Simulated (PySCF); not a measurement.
# [NH4]+ (ammonium): M06-2X/STO-3G

What is the energy change on altering one bond length of [NH4]+ (ammonium) at M06-2X/STO-3G? Input form: a Python script.

Program for the calculation: PySCF 2.14.0.

15 further runs of the same task are left out: 2 that didn't finish, 13 set aside as unsound or not needed.

## Step 1: Starting point

[NH4]+ has 5 atoms, charge +1, and is taken as a singlet. As SMILES, `[NH4+]`. The shape is that of a PBE0-D4/def2-TZVP optimisation.

Bond lengths: N1–H2 1.024 Å, N1–H3 1.024 Å, N1–H4 1.024 Å, N1–H5 1.024 Å. Angles: H2–N1–H3 109.5°, H2–N1–H4 109.5°, H2–N1–H5 109.5°, H3–N1–H4 109.5°, H3–N1–H5 109.5°, H4–N1–H5 109.5°.

## Step 2: The energy at M06-2X/STO-3G

calc.py reads:

```python
from pyscf import gto, dft

molecule = gto.M(
    atom='''
N      0.000019     0.000019     0.000000
H      0.856670    -0.846333     1.513690
H     -1.837626     0.408521     0.444482
H      0.045240    -1.197066    -1.518678
H      0.935717     1.634859    -0.439513
''',
    verbose=3,
    max_memory=1860,
    unit='bohr',
    basis='sto-3g',
    spin=0,
    charge=1,
)

mf = dft.RKS(molecule, xc='m06-2x')
mf.conv_tol = 1e-10
mf.grids.level = 5
mf.kernel()
if not mf.converged:
    mf = mf.newton().run(mf.mo_coeff, mf.mo_occ)

e_final = mf.e_tot
print(f'total energy: {e_final:.8f} hartree')
```

Run with:

```console
OMP_NUM_THREADS=1 python calc.py
```

Standard output:

```text
converged SCF energy = -56.188722862707
total energy: -56.18872286 hartree
```

Run time: 1.6 s. Hardware: 1 thread of Arm Neoverse V2, shared host; peak memory 0.16 GiB.

## Step 3: The distorted shape, same level

calc.py reads:

```python
from pyscf import gto, dft

mol = gto.M(
    atom='''
N     -0.748513    -1.307806     0.351597
H      0.108138    -2.154157     1.865286
H     -2.586158    -0.899304     0.796079
H     -0.703292    -2.504891    -1.167082
H      0.935717     1.634859    -0.439513
''',
    charge=1,
    basis='sto-3g',
    unit='bohr',
    verbose=3,
    max_memory=1860,
    spin=0,
)

mf = dft.RKS(mol)
mf.xc = 'm06-2x'
mf.grids.level = 5
mf.conv_tol = 1e-10
mf.kernel()
if not mf.converged:
    mf = mf.newton().run(mf.mo_coeff, mf.mo_occ)

e_tot = mf.e_tot
print('E = %.10f Eh' % e_tot)
```

Run with:

```console
OMP_NUM_THREADS=1 python calc.py
```

Standard output:

```text
converged SCF energy = -56.0228017772506
E = -56.0228017773 Eh
```

Wall time 1.6 s (1 thread of Arm Neoverse V2, shared host); peak memory 0.16 GiB.

## Step 4: What came out

At M06-2X/STO-3G:

| quantity | value |
| --- | --- |
| first shape: total energy | -56.18872 Eh |
| first shape: HOMO energy | -24.62 eV |
| first shape: LUMO energy | 1.80 eV |
| first shape: HOMO–LUMO gap | 26.42 eV |
| distorted shape: total energy | -56.02280 Eh |
| distorted shape: HOMO energy | -18.46 eV |
| distorted shape: LUMO energy | -8.12 eV |
| distorted shape: HOMO–LUMO gap | 10.35 eV |
| energy change with the N1–H5 bond stretched from 1.024 to 1.842 Å | 4.515 eV |

What this shows: With the N1–H5 bond stretched from 1.024 to 1.842 Å the energy rises by 4.51 eV (436 kJ/mol). The first shape isn't relaxed at this level, so the change isn't measured from a minimum. The minimal basis adds a large error of its own. Mulliken charges (first shape) run from -0.46 on N1 to +0.36 on H2; they depend strongly on the basis. Mulliken charges (distorted shape) run from -0.37 on N1 to +0.42 on H5.
